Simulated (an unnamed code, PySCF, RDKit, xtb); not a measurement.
Pair of molecules: H2O (SMILES O) (first 3 atoms) with C2H2 (SMILES C#C); geometry from B3LYP-D3(BJ)/def2-TZVP, rigid monomers moved along the line of their centres of mass till O1···H6 is 3.01 Å.
(charge 0, multiplicity 1):
```json
[
 {"atom": "O", "x (Å)": "0.0845", "y (Å)": "-0.3113", "z (Å)": "-0.1099"},
 {"atom": "H", "x (Å)": "0.9437", "y (Å)": "-0.1383", "z (Å)": "-0.5090"},
 {"atom": "H", "x (Å)": "-0.5401", "y (Å)": "0.2448", "z (Å)": "-0.5874"},
 {"atom": "C", "x (Å)": "-0.0868", "y (Å)": "-0.0735", "z (Å)": "3.9611"},
 {"atom": "C", "x (Å)": "-0.1200", "y (Å)": "0.0720", "z (Å)": "5.1502"},
 {"atom": "H", "x (Å)": "-0.0555", "y (Å)": "-0.1968", "z (Å)": "2.8991"},
 {"atom": "H", "x (Å)": "-0.1506", "y (Å)": "0.1969", "z (Å)": "6.2048"}
]
```

| level | interaction energy (kJ/mol) | minus CCSD(T)/CBS(aug-cc-pVDZ, aug-cc-pVTZ) | cost |
|---|---|---|---|
| MMFF94 | -4.1 | 2.6 | - |
| GFN1-xTB | -2.9 | 3.8 | - |
| GFN2-xTB | -4.6 | 2.1 | - |
| HF/STO-3G (no counterpoise) | -3.5 | 3.3 | - |
| HF/6-31G* (no counterpoise) | -9.1 | -2.4 | - |
| PBE-D4/def2-TZVPPD | -7.1 | -0.3 | ×1 |
| r2SCAN-D3(BJ)/def2-TZVPPD | -6.5 | 0.2 | ×2 |
| B3LYP/6-31G* | -6.6 | 0.1 | - |
| B3LYP-D3(BJ)/def2-TZVPPD | -6.6 | 0.2 | ×1 |
| wB97M-V/def2-TZVPPD | -6.7 | 0.1 | ×3 |
| SCS-MP2/aug-cc-pVDZ | -6.1 | 0.6 | - |
| CCSD/aug-cc-pVDZ | -6.4 | 0.4 | - |
| CCSD(T)/aug-cc-pVDZ | -6.5 | 0.3 | ×7 |
| CCSD(T)/CBS(aug-cc-pVDZ, aug-cc-pVTZ) | -6.8 | 0.0 | ×400* |

 The comparison column counts from a level with limits of its own.

The rows run from -9.1 (HF/6-31G* (no counterpoise)) to -2.9 kJ/mol (GFN1-xTB).

Monomers are frozen at their geometry in the pair; levels with a basis set take the counterpoise correction. Rows marked so take none.

Frozen-core correlation. CBS(a, b) extrapolates the correlation energy as X⁻³ and adds the Hartree–Fock energy of set b. Rows in 6-31G*, STO-3G carry no dispersion term and start afresh at each structure (6-31G* with six Cartesian d functions).

Run with the unnamed code (Gaussian orbitals); PySCF for 6-31G* rows, STO-3G rows, the dispersion terms; RDKit for the force fields; xtb for the GFN methods.

Costs are rough ratios of core time to PBE/def2-TZVPPD (about 2.3 s over the structures, on one shared machine); a dash marks a level with no comparable run of its own. A star marks coupled-cluster runs past 200 virtual orbitals, where the program's memory plan changes under this machine's limit, so their costs aren't comparable with smaller runs.

The unnamed code is a first-principles code.
